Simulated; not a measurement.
System: BiOCl (P4/nmm, No. 129). Method: PBE-D4 (PAW).

Numerical settings: plane-wave cutoff 500 eV, scalar-relativistic PAW data made under PBE.

Computed at the level's own relaxed cell.

Give the computed equilibrium volume per atom, equilibrium lattice constant a and lattice parameter c.


- equilibrium volume per atom: 18.70 Å³/atom
- equilibrium lattice constant a: 3.906 Å
- lattice parameter c: 7.355 Å

Spin–orbit coupling is not included; it can shift volumes and moduli of such heavy elements.

Computed values are for the static lattice.

Cost on a shared machine: about 60 core-seconds (a rough figure).
